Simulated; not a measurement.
in.yaml

```yaml
crystal:
  periodic: [false, false, false]
  atoms:
    - {symbol: Na, position_ang: [0.000000, 0.000000, 0.000000]}
    - {symbol: H, position_ang: [0.000000, 0.000000, -2.348769]}
    - {symbol: H, position_ang: [0.000000, 0.000000, 2.348769]}
basis:
  gaussian: {orbitals: aug-cc-pVTZ}
total_charge: -1
correlation: {method: fci, electrons: outside_noble_gas}
```

```sh
$ dft run in.yaml --threads 1 --pin off --events-out ev --progress --plain --max-ram 2393MiB
```

Log:

```
1009 factors; integrals over basis functions are off by at most 2.4e-7 eV
mean field evaluation 1: about -4433.8967 eV, gradient 4.3e0 eV
mean field evaluation 2: about -4433.9024 eV, gradient 4.3e0 eV
mean field evaluation 4: about -4434.0804 eV, gradient 2.1e-1 eV
mean field evaluation 8: about -4434.0812 eV, gradient 2.0e-6 eV
mean field -4434.08124073 eV, -162.9494800684 hartree, gradient 3.3e-6 eV, S^2 0.000000; 0 other end points of the search recorded, 0 dependent functions left out
5 core orbitals not correlated: weight in the atoms' cores, before any rotation towards them, 1.000 or more for the frozen orbitals, at most 0.000 for the correlated occupied ones
reference -4434.08124073 eV, -162.9494800684 hartree; 2, 2 occupied and 89, 89 virtual orbitals, 1009 factors
state -4436.10247850 eV, -163.0237591866 hartree
Total energy: -4436.10247850 eV, -163.0237591866 hartree
```

Ran on 1 thread of AMD EPYC 7B13, shared host: 24 s wall, 0.58 GiB peak host memory.
